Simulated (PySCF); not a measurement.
Compound: methyl propiolate, C4H4O2.
Numbering: `[CH:1]#[C:2][C:3](=[O:4])[O:5][CH3:6]` (hydrogens: H7 on C1; H8, H9, H10 on C6)

The calculation used TDDFT PBE0/def2-SVPD, vertical, gas phase, core orbitals frozen in the response in PySCF 2.14.0, density-fitted response routines. Geometry: GFN2-xTB, one conformer, isolated molecule. Torsions of this conformer, `[CH:1]#[C:2][C:3](=[O:4])[O:5][CH3:6]`: C2–C3–O5–C6 180°.

```json
{"state": "S1", "E (eV)": "4.94", "ν̃ (cm⁻¹)": "39840", "f": "0.0000", "|μ| (D)": "0.03", "symmetry": "–", "main configurations (H = HOMO, L = LUMO)": "H→L (98%)"}
{"state": "S2", "E (eV)": "5.82", "ν̃ (cm⁻¹)": "46960", "f": "0.0002", "|μ| (D)": "0.09", "symmetry": "–", "main configurations (H = HOMO, L = LUMO)": "H-3→L (97%)"}
{"state": "S3", "E (eV)": "6.17", "ν̃ (cm⁻¹)": "49800", "f": "0.087", "|μ| (D)": "1.93", "symmetry": "A′", "main configurations (H = HOMO, L = LUMO)": "H-1→L (75%), H→L+1 (18%)"}
{"state": "S4", "E (eV)": "6.89", "ν̃ (cm⁻¹)": "55580", "f": "0.092", "|μ| (D)": "1.87", "symmetry": "A′", "main configurations (H = HOMO, L = LUMO)": "H-2→L (92%)"}
{"state": "S5", "E (eV)": "7.14", "ν̃ (cm⁻¹)": "57620", "f": "0.0003", "|μ| (D)": "0.10", "symmetry": "–", "main configurations (H = HOMO, L = LUMO)": "H-1→L+1 (92%)"}
{"state": "S6", "E (eV)": "7.68", "ν̃ (cm⁻¹)": "61910", "f": "0.0003", "|μ| (D)": "0.10", "symmetry": "–", "main configurations (H = HOMO, L = LUMO)": "H-4→L (96%)"}
{"state": "S7", "E (eV)": "7.94", "ν̃ (cm⁻¹)": "64070", "f": "0.067", "|μ| (D)": "1.49", "symmetry": "A′", "main configurations (H = HOMO, L = LUMO)": "H→L+2 (55%), H→L+1 (31%), H-3→L+1 (8%)"}
{"state": "S8", "E (eV)": "8.13", "ν̃ (cm⁻¹)": "65590", "f": "0.050", "|μ| (D)": "1.27", "symmetry": "A′", "main configurations (H = HOMO, L = LUMO)": "H→L+2 (33%), H-3→L+1 (25%), H→L+1 (24%)"}
```

Triplets (Tamm–Dancoff): T1 4.47 eV, H→L (95%); T2 4.57 eV, H-1→L (88%); T3 5.35 eV, H-2→L (85%).

The lowest singlet comes at 251 nm (477 kJ/mol) in the ultraviolet; it is dark (f under 0.0005); its leading configuration is HOMO→LUMO (98%). The strongest level in the table is S4 at 6.89 eV (180 nm, f = 0.092). Löwdin shares by element: HOMO oxygen 51%, carbon 42% or more; LUMO carbon 63% or more, oxygen 21% or more (atoms not listed hold the other 16%). Orbital energies (eV): HOMO-3 -9.29, HOMO-2 -9.21, HOMO-1 -8.89, HOMO -8.41, LUMO -1.45, LUMO+1 0.44, LUMO+2 0.70. Weighted by f, the mean energy of these states is 7.13 eV. The listed states span 3.19 eV, and the widest gap between neighbours is 0.88 eV (S1 to S2). Symmetry labels in Cs follow from the direction of the transition dipole and are given only for states with f of 0.002 or more. Only the lowest 8 singlets were computed, as vertical energies without vibronic structure.

Hardware: an Arm Neoverse V1 with one thread, on a shared host. Cost: 14 s of wall time.
